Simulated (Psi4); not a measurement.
# [NH2]− (SMILES [NH2-]): revPBE/aug-cc-pVTZ

What is the energy change on altering one bond length of [NH2]− at revPBE/aug-cc-pVTZ? The job is set up through a QCSchema input.

The results are computed with Psi4 1.11.

1 further run of the same task is left out (it didn't finish).

## (1) The structure to begin with

[NH2]− has 3 atoms, charge -1, and is taken as a singlet. SMILES: `[NH2-]`. The shape is that of a PBE0-D4/def2-TZVPD optimisation.

Bond lengths: N1–H2 1.027 Å, N1–H3 1.027 Å. Angles: H2–N1–H3 101.8°.

## (2) The energy at revPBE/aug-cc-pVTZ

job.json

```json
{
 "schema_name": "qcschema_input",
 "schema_version": 1,
 "molecule": {
  "schema_name": "qcschema_molecule",
  "schema_version": 2,
  "symbols": ["N", "H", "H"],
  "geometry": [0.64666428, -0.3836144, 0.3187968, 0.23716063, 1.51404857, 0.29479728, -0.88382491, -1.13043417, -0.61359407],
  "molecular_charge": -1,
  "molecular_multiplicity": 1,
  "fix_symmetry": "c1"
 },
 "driver": "energy",
 "model": {
  "method": "revpbe",
  "basis": "aug-cc-pVTZ"
 },
 "keywords": {
  "puream": true,
  "e_convergence": 1e-09,
  "d_convergence": 1e-08,
  "scf_type": "pk",
  "dft_radial_points": 99,
  "dft_spherical_points": 590,
  "scf_properties": ["WIBERG_LOWDIN_INDICES", "QUADRUPOLE", "LOWDIN_CHARGES"]
 }
}
```

On the command line:

```
$ psi4 --qcschema job.json -n 1 --memory 1600MB
```

stdout:

```text
[...]
  Running in c1 symmetry.
[...]
  Nuclear repulsion =    7.542852420928845
[...]
  Multiplicity = 1
[...]
  Nalpha       = 5
  Nbeta        = 5
[...]
    Number of basis functions: 92
[...]
   @RKS iter   1:   -55.33490369766862    1.25695e-01   1.21300e-02 ADIIS/DIIS
[...]
   @RKS iter  10:   -55.91494243950048   -3.87246e-12   3.97538e-09 DIIS
[...]
    Orbital Energies [Eh]
    ---------------------
    Doubly Occupied:
       1A    -13.679270     2A     -0.432707     3A     -0.105170
       4A      0.029360     5A      0.096957
[...]
  @RKS Final Energy:   -55.91494243950048
   => Energetics <=
    Nuclear Repulsion Energy =              7.5428524209288454
    One-Electron Energy =                 -93.1331679840203179
    Two-Electron Energy =                  37.4362456993898647
    DFT Exchange-Correlation Energy =      -7.7608725757988619
    Empirical Dispersion Energy =           0.0000000000000000
    VV10 Nonlocal Energy =                  0.0000000000000000
    Total Energy =                        -55.9149424395004786
[...]
 Multipole Moments:
 ------------------------------------------------------------------------------------
     Multipole            Electronic (a.u.)      Nuclear  (a.u.)        Total (a.u.)
 ------------------------------------------------------------------------------------
 L = 1.  Multiply by 2.5417464519 to convert [e a0] to [Debye]
 Dipole X            :          0.4860437           -0.9370214           -0.4509778
 Dipole Y            :         -0.2600636            0.5013879            0.2413243
 Dipole Z            :         -0.0000000           -0.0000000           -0.0000000
 Magnitude           :                                                    0.5114864
 L = 2.  Multiply by 1.3450342976 to convert [e a0^2] to [Debye ang]
 Quadrupole XX       :        -12.0230867            2.9223811           -9.1007056
 Quadrupole XY       :         -0.1334414            0.8643072            0.7308658
[...]
```

The result, in JSON:

```text
{
 "driver": "energy",
 "model": {
  "method": "revpbe",
  "basis": "aug-cc-pVTZ"
 },
 "success": true,
 "return_result": -55.91494243950048,
 "properties": {
  "calcinfo_nbasis": 92,
  "calcinfo_nmo": 92,
  "calcinfo_nalpha": 5,
  "calcinfo_nbeta": 5,
  "calcinfo_natom": 3,
  "nuclear_repulsion_energy": 7.5428524209288454,
  "return_energy": -55.91494243950048,
  "scf_one_electron_energy": -93.13316798402032,
  "scf_two_electron_energy": 37.436245699389865,
  "scf_xc_energy": -7.760872575798862,
  "scf_dipole_moment": [-0.450977769390661, 0.24132434471110492, -3.119242023076675e-15],
  "scf_total_energy": -55.91494243950048,
  "scf_iterations": 10
 }
}
```

Wall time 16 s (1 thread of Intel Xeon at 2.50GHz (Skylake/Cascade Lake), shared host); peak memory 0.82 GiB.

## (3) The distorted shape: energy and gradient at revPBE/aug-cc-pVTZ

job.json

```json
{
 "schema_name": "qcschema_input",
 "schema_version": 1,
 "molecule": {
  "schema_name": "qcschema_molecule",
  "schema_version": 2,
  "symbols": ["N", "H", "H"],
  "geometry": [0.70808794, -0.66825818, 0.32239673, 0.23716063, 1.51404857, 0.29479728, -0.82240125, -1.41507794, -0.60999414],
  "molecular_charge": -1,
  "molecular_multiplicity": 1,
  "fix_symmetry": "c1",
  "fix_com": true,
  "fix_orientation": true
 },
 "driver": "gradient",
 "model": {
  "method": "revpbe",
  "basis": "aug-cc-pVTZ"
 },
 "keywords": {
  "puream": true,
  "e_convergence": 1e-09,
  "d_convergence": 1e-08,
  "scf_type": "pk",
  "dft_radial_points": 99,
  "dft_spherical_points": 590
 }
}
```

On the command line:

```
$ psi4 --qcschema job.json -n 1 --memory 1600MB
```

stdout:

```text
[...]
  Running in c1 symmetry.
[...]
  Nuclear repulsion =    7.048926981147347
[...]
  Multiplicity = 1
[...]
  Nalpha       = 5
  Nbeta        = 5
[...]
    Number of basis functions: 92
[...]
   @RKS iter   1:   -55.32970996193288    9.95519e-02   1.19527e-02 DIIS/ADIIS
[...]
   @RKS iter  11:   -55.90485065255393   -1.09424e-12   2.63566e-09 DIIS
[...]
    Orbital Energies [Eh]
    ---------------------
    Doubly Occupied:
       1A    -13.697854     2A     -0.416639     3A     -0.092679
       4A      0.023766     5A      0.095464
[...]
  @RKS Final Energy:   -55.90485065255393
   => Energetics <=
    Nuclear Repulsion Energy =              7.0489269811473472
    One-Electron Energy =                 -92.1683091468361937
    Two-Electron Energy =                  36.9206702448946089
    DFT Exchange-Correlation Energy =      -7.7061387317596912
    Empirical Dispersion Energy =           0.0000000000000000
    VV10 Nonlocal Energy =                  0.0000000000000000
    Total Energy =                        -55.9048506525539324
[...]
 Multipole Moments:
 ------------------------------------------------------------------------------------
     Multipole            Electronic (a.u.)      Nuclear  (a.u.)        Total (a.u.)
 ------------------------------------------------------------------------------------
 L = 1.  Multiply by 2.5417464519 to convert [e a0] to [Debye]
 Dipole X            :         -5.3052467            4.3713750           -0.9338718
 Dipole Y            :          5.2610080           -4.5788366            0.6821714
 Dipole Z            :         -2.3881879            1.9415803           -0.4466077
 Magnitude           :                                                    1.2397309
[...]
  -Total Gradient:
     Atom            X                  Y                   Z
    ------   -----------------  -----------------  -----------------
       1        0.001602483604    -0.062971497404    -0.005877080611
       2       -0.010417536118     0.063290565738     0.001003542619
       3        0.008815215587    -0.000318550614     0.004873684437
[...]
```

The result, in JSON:

```text
{
 "driver": "gradient",
 "model": {
  "method": "revpbe",
  "basis": "aug-cc-pVTZ"
 },
 "success": true,
 "return_result": [0.0016024836041101664, -0.06297149740438017, -0.005877080610795185, -0.010417536117709923, 0.06329056573766045, 0.0010035426190519586, 0.00881521558675824, -0.0003185506136755001, 0.004873684437242301],
 "properties": {
  "calcinfo_nbasis": 92,
  "calcinfo_nmo": 92,
  "calcinfo_nalpha": 5,
  "calcinfo_nbeta": 5,
  "calcinfo_natom": 3,
  "nuclear_repulsion_energy": 7.048926981147347,
  "return_energy": -55.90485065255393,
  "return_gradient": [0.0016024836041101664, -0.06297149740438017, -0.005877080610795185, -0.010417536117709923, 0.06329056573766045, 0.0010035426190519586, 0.00881521558675824, -0.0003185506136755001, 0.004873684437242301],
  "scf_one_electron_energy": -92.1683091468362,
  "scf_two_electron_energy": 36.92067024489461,
  "scf_xc_energy": -7.706138731759691,
  "scf_dipole_moment": [-0.9338717786374922, 0.6821714087431072, -0.4466076938174188],
  "scf_total_energy": -55.90485065255393,
  "scf_total_gradient": [0.0016024836041101664, -0.06297149740438017, -0.005877080610795185, -0.010417536117709923, 0.06329056573766045, 0.0010035426190519586, 0.00881521558675824, -0.0003185506136755001, 0.004873684437242301],
  "scf_iterations": 11
 }
}
```

Run time: 24 s. Hardware: 1 thread of Intel Xeon at 2.50GHz (Skylake/Cascade Lake), shared host; peak memory 0.82 GiB.

## (4) Results

At revPBE/aug-cc-pVTZ:

```
                                                              quantity         value
                                             first shape: total energy  -55.91494 Eh
                                              first shape: HOMO energy       2.64 eV
                                              first shape: LUMO energy       3.29 eV
    first shape: HOMO–LUMO gap (to an unbound level, set by the basis)       0.65 eV
                                         distorted shape: total energy  -55.90485 Eh
                                          distorted shape: HOMO energy       2.60 eV
                                          distorted shape: LUMO energy       3.27 eV
distorted shape: HOMO–LUMO gap (to an unbound level, set by the basis)       0.67 eV
                             distorted shape: largest force on an atom    3.299 eV/Å
     energy change with the N1–H2 bond stretched from 1.027 to 1.181 Å      0.275 eV
```

**Reading.** With the N1–H2 bond stretched from 1.027 to 1.181 Å the energy rises by 0.27 eV (26.5 kJ/mol). The first shape isn't relaxed at this level, so the change isn't measured from a minimum. The HOMO (first shape) lies at positive energy, 2.64 eV, as semi-local functionals often give for anions; only total energies tell whether the electron is bound. The HOMO (distorted shape) lies at positive energy, 2.60 eV, as semi-local functionals often give for anions; only total energies tell whether the electron is bound.
